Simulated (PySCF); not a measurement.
Gas-phase reaction: 4 CH₂Cl₂ → 4 Cl₂ + C₄H₈ (1-butene)

Energies from PySCF, thermal terms from the rigid-rotor harmonic-oscillator model, ideal gas at 1 bar. Table values come from the NASA 1993 polynomials. † marks an energy on the PBE0/def2-TZVP geometry and frequencies. All species are closed-shell singlets.

r2SCAN/def2-TZVP† gives ΔH°(298 K) = 401.7 kJ.

Problem. What does BLYP/def2-TZVP† give, and where does the table lie?

Solution. BLYP/def2-TZVP†: 323.1 kJ. Table: 381.0 kJ.
